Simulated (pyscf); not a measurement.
## 1,1-elimination: `[SiH2][O][SiH3]` [doublet] -> `[OH][SiH2]` [doublet] + `[SiH2]` [singlet]

Gas phase, doublet surface, charge 0. Bonds broken: O2–Si3, Si3–H6. Bonds formed: O2–H6. PySCF, gas phase, ωB97X-D3(BJ)/def2-SVP geometries. MP2 and CC: frozen core, UHF for open shells. ΔMP2 is the change of the MP2 total energy from the triple- to the quadruple-zeta basis.

Transition state (Å):

```xyz
8

Si     0.7093    -0.6232    -0.6379
O      0.7470    -0.0272     0.9518
Si    -0.5583     0.1179     2.3233
H     -0.4412    -1.5712    -0.7843
H      2.0021    -1.3304    -0.8873
H      0.8991    -0.6076     2.0136
H     -0.7763     1.5978     2.4376
H     -1.8020    -0.3681     1.6301
```

One imaginary mode, 1559i cm⁻¹; descent along it reached the two sides named, in the forms told below.

| bond | change | reactant side (Å) | saddle | product side |
|---|---|---|---|---|
| O2–Si3 | breaks | 1.663 | 1.899 | 1.958 |
| Si3–H6 | breaks | 1.486 | 1.657 | 2.540 |
| O2–H6 | forms | 2.556 | 1.220 | 0.965 |

Electronic energies relative to the reactant's lowest minimum found (kcal/mol):

```tsv
level	barrier	reaction energy	reverse barrier
ωB97X-D3(BJ)/def2-TZVP	86.1	+85.5	0.6
PBE/def2-TZVP	71.5	+77.5	-5.9
r²SCAN/def2-TZVP	79.2	+85.2	-5.9
B3LYP-D3(BJ)/def2-TZVP	80.6	+81.1	-0.5
PBE0-D3(BJ)/def2-TZVP	79.5	+82.1	-2.6
M06-2X/def2-TZVP	83.8	+82.1	1.7
ωB97M-D3(BJ)/def2-TZVP	82.7	+79.3	3.4
HF/def2-TZVP	102.5	+81.7	20.8
MP2/def2-QZVPP	88.3	+85.3	3.0
CCSD/def2-TZVPP	87.5	+78.8	8.7
CCSD(T)/def2-TZVPP	84.1	+79.2	4.9
CCSD(T)/def2-TZVPP + ΔMP2(QZVPP)	84.6	+80.1	4.4
```

With CCSD(T)/def2-TZVPP + ΔMP2(QZVPP) energies and thermal terms (ideal gas, 1 atm, RRHO with modes under 100 cm⁻¹ raised to 100, one conformer, R ln 2 for chiral ones without a mode under 150 cm⁻¹), in kcal/mol:

```tsv
T (K)	ΔH‡	ΔG‡	ΔH	ΔG
298	81.6	81.8	+78.2	+67.5
600	81.6	81.9	+78.0	+56.7
900	81.4	82.1	+77.3	+46.2
1200	81.1	82.3	+76.2	+36.0
```

On the product side the descent ends in an adduct with a O–Si contact, 23.2 kcal/mol under the separated species and 23.9 kcal/mol under the saddle at ωB97X-D3(BJ)/def2-TZVP. At PBE, r²SCAN, B3LYP-D3(BJ), PBE0-D3(BJ) the saddle lies under the separated products, which points to a path from their complex (located at ωB97X-D3(BJ) alone), and parting the products costs more than the saddle. What is counted as broken (O–Si) persists as a longer contact in the product adduct; parting that adduct is a step of its own. A hydrogen shift from one Si to the other, which only gives the reactant •H₂Si–O–SiH₃ back, has a lower barrier (+26.9 kcal/mol at ωB97M-D3(BJ), against +82.7 kcal/mol here). One saddle was located; it need not be the lowest between these sides. The CCSD(T) − MP2 part came from the unnamed code, without density fitting, on the same reference. A UHF reference is spin-contaminated (<S²> up to 0.89), which harms MP2 most.
